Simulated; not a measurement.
Reaction: H4SiO (hydroxysilane, SMILES [SiH3]O) → SiH3 (SMILES [SiH3], doublet) + HO (SMILES [OH], doublet) (the O-Si bond breaks)
Each species at its own B3LYP-D3(BJ)/def2-TZVP minimum.

Total energies in hartree. Radicals and triplets start from unrestricted determinants; spin-orbit coupling is neglected. Cores are frozen in correlated methods. No relativity.

```csv
species,HF/cc-pV(T+d)Z,CCSD(T)/cc-pV(T+d)Z,HF/cc-pV(Q+d)Z,CCSD(T)/cc-pV(Q+d)Z,CCSDT(Q)/cc-pV(T+d)Z
"1: H4SiO (hydroxysilane, SMILES O[SiH3])",-366.21113,-366.62438,-366.22217,-366.66282,-366.62543
"2: SiH3 (SMILES [SiH3], doublet)",-290.64257,-290.78856,-290.64619,-290.79897,-290.78943
"3: HO (SMILES [OH], doublet)",-75.41896,-75.63769,-75.42557,-75.66159,-75.63817
```

**Question.** Work out the bond dissociation energy (enthalpy at 298 K, B3LYP-D3(BJ) rigid-rotor harmonic-oscillator terms) in kJ/mol: take Hartree-Fock from cc-pV(Q+d)Z, extrapolate the CCSD(T) correlation energy as X^-3 (X = 3, 4), and add CCSDT(Q) - CCSD(T) in cc-pV(T+d)Z. The further terms named in the bracket sum to -0.00636 hartree. 1 hartree = 2625.5 kJ/mol.

**Answer.** 
Species 1: correlation (64·(-0.44065) - 27·(-0.41325))/37 = -0.46064; step -0.00105; E1 = -366.22217 + (-0.46064) + (-0.00105) = -366.68386
Species 2: correlation (64·(-0.15278) - 27·(-0.14599))/37 = -0.15773; step -0.00087; E2 = -290.64619 + (-0.15773) + (-0.00087) = -290.80479
Species 3: correlation (64·(-0.23602) - 27·(-0.21873))/37 = -0.24864; step -0.00048; E3 = -75.42557 + (-0.24864) + (-0.00048) = -75.67469
-1·E1 +1·E2 +1·E3 -0.00636 = 0.19802 hartree = 519.9 kJ/mol.
